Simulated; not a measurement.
Born–Oppenheimer molecular dynamics of FH5SSi (8 atoms, charge 0, multiplicity 1). It starts at the highest image of a converged band. Of that band: Neighbouring images differ by up to 1.5 eV, so the band resolves the path poorly. A vibrational analysis at the climbing image gives one clearly imaginary mode, 986i cm⁻¹: a first-order saddle point.

Method: RKS B3LYP/def2-SVP.

```
ensemble                      : NVE (velocity Verlet)
time step                     : 0.5 fs
steps asked                   : 200
starting velocities drawn for : 100 K
seed                          : 5641
```

Frames 0.5 fs apart, positions in Å, forces in eV/Å.

Velocities at 55 fs (Å/ps):

```
Si -3.77 2.84 -16.40
H 28.39 -5.85 56.06
F -20.00 -1.26 16.08
H -13.73 -0.92 -9.96
H 11.46 2.15 -14.33
S 11.24 -1.33 1.87
H 20.80 -2.64 1.48
H 77.37 -5.64 61.25
```

```xyz
8
Properties=species:S:1:pos:R:3:forces:R:3 time_fs=55 energy_less_start_eV=-1.989 T=2665
Si -0.483 0.082 -0.388 1.18 0.87 -0.77
H 1.581 -0.309 3.285 -0.01 0.01 -0.08
F 1.013 -0.155 0.270 -0.86 -0.10 0.21
H -0.491 1.488 -0.872 0.27 -0.05 -0.08
H -0.625 -0.906 -1.448 0.13 -0.45 -0.34
S -2.291 0.154 0.632 -0.72 -0.29 0.95
H -2.537 -1.179 0.661 0.00 0.02 0.08
H 1.450 -0.222 4.028 0.00 0.00 0.04
8
Properties=species:S:1:pos:R:3:forces:R:3 time_fs=55.5 energy_less_start_eV=-2.002 T=2682
Si -0.485 0.084 -0.396 1.19 0.83 -0.70
H 1.595 -0.312 3.313 0.00 0.00 -0.12
F 1.003 -0.155 0.278 -0.83 -0.09 0.17
H -0.497 1.487 -0.877 0.29 -0.01 -0.11
H -0.620 -0.905 -1.455 0.12 -0.45 -0.35
S -2.285 0.153 0.633 -0.76 -0.30 0.94
H -2.527 -1.181 0.662 0.00 0.01 0.08
H 1.489 -0.225 4.059 0.00 0.00 0.08
8
Properties=species:S:1:pos:R:3:forces:R:3 time_fs=56 energy_less_start_eV=-2.015 T=2699
Si -0.487 0.085 -0.404 1.20 0.76 -0.64
H 1.609 -0.315 3.340 -0.01 0.00 -0.11
F 0.993 -0.156 0.286 -0.81 -0.08 0.13
H -0.503 1.487 -0.883 0.31 0.04 -0.14
H -0.613 -0.906 -1.464 0.12 -0.43 -0.34
S -2.280 0.152 0.634 -0.80 -0.30 0.93
H -2.516 -1.182 0.663 -0.01 0.01 0.09
H 1.527 -0.227 4.089 0.00 0.00 0.08
8
Properties=species:S:1:pos:R:3:forces:R:3 time_fs=56.5 energy_less_start_eV=-2.028 T=2715
Si -0.488 0.087 -0.413 1.20 0.67 -0.59
H 1.624 -0.318 3.368 -0.01 0.01 -0.06
F 0.983 -0.157 0.294 -0.78 -0.06 0.09
H -0.508 1.486 -0.888 0.32 0.09 -0.16
H -0.607 -0.907 -1.473 0.11 -0.39 -0.31
S -2.275 0.151 0.635 -0.83 -0.31 0.92
H -2.506 -1.183 0.664 -0.02 0.00 0.09
H 1.566 -0.230 4.120 0.00 0.00 0.03
8
Properties=species:S:1:pos:R:3:forces:R:3 time_fs=57 energy_less_start_eV=-2.041 T=2732
Si -0.490 0.088 -0.421 1.20 0.57 -0.57
H 1.638 -0.321 3.395 -0.02 0.02 0.02
F 0.972 -0.157 0.302 -0.75 -0.05 0.05
H -0.512 1.486 -0.894 0.33 0.13 -0.19
H -0.600 -0.910 -1.483 0.11 -0.34 -0.27
S -2.269 0.151 0.636 -0.86 -0.31 0.91
H -2.495 -1.184 0.666 -0.03 -0.01 0.10
H 1.605 -0.233 4.152 0.01 -0.01 -0.06
8
Properties=species:S:1:pos:R:3:forces:R:3 time_fs=57.5 energy_less_start_eV=-2.052 T=2746
Si -0.491 0.090 -0.430 1.20 0.46 -0.55
H 1.652 -0.323 3.422 -0.01 0.03 0.12
F 0.962 -0.158 0.310 -0.73 -0.04 0.01
H -0.516 1.486 -0.901 0.35 0.16 -0.21
H -0.593 -0.913 -1.494 0.10 -0.27 -0.21
S -2.264 0.150 0.638 -0.88 -0.31 0.89
H -2.485 -1.186 0.667 -0.03 -0.01 0.10
H 1.643 -0.236 4.183 0.01 -0.03 -0.16
8
Properties=species:S:1:pos:R:3:forces:R:3 time_fs=58 energy_less_start_eV=-2.063 T=2760
Si -0.493 0.092 -0.438 1.20 0.35 -0.54
H 1.666 -0.326 3.450 -0.01 0.04 0.23
F 0.951 -0.159 0.318 -0.70 -0.02 -0.03
H -0.519 1.486 -0.908 0.35 0.19 -0.23
H -0.586 -0.917 -1.505 0.10 -0.19 -0.13
S -2.258 0.149 0.639 -0.91 -0.31 0.87
H -2.475 -1.187 0.669 -0.04 -0.02 0.10
H 1.682 -0.239 4.213 0.00 -0.04 -0.27
8
Properties=species:S:1:pos:R:3:forces:R:3 time_fs=58.5 energy_less_start_eV=-2.072 T=2772
Si -0.494 0.094 -0.447 1.20 0.24 -0.54
H 1.680 -0.329 3.478 0.01 0.05 0.32
F 0.941 -0.159 0.327 -0.68 -0.01 -0.07
H -0.520 1.487 -0.916 0.36 0.20 -0.24
H -0.579 -0.921 -1.516 0.09 -0.11 -0.06
S -2.253 0.148 0.640 -0.92 -0.30 0.84
H -2.465 -1.188 0.671 -0.04 -0.03 0.11
H 1.721 -0.242 4.243 -0.02 -0.05 -0.36
8
Properties=species:S:1:pos:R:3:forces:R:3 time_fs=59 energy_less_start_eV=-2.080 T=2782
Si -0.495 0.096 -0.455 1.19 0.14 -0.55
H 1.694 -0.332 3.507 0.02 0.06 0.38
F 0.930 -0.160 0.335 -0.65 0.00 -0.12
H -0.521 1.489 -0.924 0.36 0.21 -0.25
H -0.571 -0.926 -1.528 0.08 -0.02 0.02
S -2.248 0.147 0.642 -0.94 -0.30 0.82
H -2.455 -1.190 0.674 -0.04 -0.03 0.11
H 1.760 -0.245 4.272 -0.03 -0.05 -0.41
8
Properties=species:S:1:pos:R:3:forces:R:3 time_fs=59.5 energy_less_start_eV=-2.087 T=2791
Si -0.496 0.097 -0.464 1.19 0.04 -0.54
H 1.708 -0.334 3.537 0.04 0.06 0.40
F 0.919 -0.161 0.343 -0.63 0.02 -0.16
H -0.522 1.491 -0.932 0.36 0.20 -0.26
H -0.563 -0.931 -1.539 0.08 0.07 0.10
S -2.243 0.147 0.643 -0.95 -0.30 0.79
H -2.445 -1.191 0.677 -0.04 -0.03 0.11
H 1.798 -0.248 4.300 -0.05 -0.05 -0.44
8
Properties=species:S:1:pos:R:3:forces:R:3 time_fs=60 energy_less_start_eV=-2.093 T=2799
Si -0.497 0.099 -0.472 1.19 -0.04 -0.54
H 1.722 -0.336 3.567 0.05 0.05 0.38
F 0.908 -0.161 0.351 -0.60 0.03 -0.21
H -0.521 1.493 -0.942 0.36 0.18 -0.26
H -0.555 -0.935 -1.551 0.07 0.15 0.17
S -2.238 0.146 0.645 -0.96 -0.29 0.75
H -2.435 -1.193 0.679 -0.04 -0.03 0.11
H 1.837 -0.251 4.327 -0.06 -0.05 -0.42
8
Properties=species:S:1:pos:R:3:forces:R:3 time_fs=60.5 energy_less_start_eV=-2.099 T=2806
Si -0.498 0.101 -0.481 1.19 -0.10 -0.53
H 1.737 -0.338 3.599 0.06 0.05 0.33
F 0.897 -0.162 0.359 -0.58 0.04 -0.25
H -0.519 1.496 -0.952 0.36 0.15 -0.25
H -0.547 -0.940 -1.562 0.06 0.22 0.23
S -2.233 0.145 0.647 -0.97 -0.29 0.72
H -2.425 -1.194 0.683 -0.04 -0.03 0.11
H 1.875 -0.255 4.353 -0.06 -0.05 -0.36
```

Of the whole run (100 fs, mean temperature of the second half 2042 K): The conserved energy stayed within 0.036 meV per atom of its start (net change 0.02 meV per atom), so the integration is sound. The kinetic energy rose, since the run started high on the potential surface and went downhill. It ends in pieces (FH3SSi + H2), so much of that is their flight and rotation, not heat. A run of 0.1 ps of so small a system gives no equilibrium averages. The orbitals stay closed-shell, which can raise the energy where a bond breaks towards radicals; this wasn't checked here.

Time of the run: 12 min on 1 thread of Arm Neoverse N1, on a shared host, peak memory 0.13 GiB.
